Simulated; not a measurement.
## Smallest direct gap on the k points sampled of zinc-blende AlSb at several levels of theory

No measured gap is used here.

| level (code) | value (eV) |
|---|---|
| LDA+SOC | 1.22 |
| PBE+SOC | 1.41 |
| r²SCAN0 | 3.32 |
| G0W0@PBE | ? |

Q: Some entries are withheld; supply them.

A: 
- G0W0@PBE, value (eV): 2.35

At these levels the smallest gap is indirect and lower: LDA+SOC 0.92, PBE+SOC 1.00, r²SCAN0 2.51, G0W0@PBE 1.79 eV. Computed values are for a static lattice. Levels without +SOC have no spin–orbit coupling; where heavier elements are present it shifts gaps, mostly down, and can invert bands.  Values are at the measured cell. K meshes differ between the levels. The program's density-functional and Hartree–Fock values are scalar-relativistic unless marked +SOC, with PAW data made under PBE.
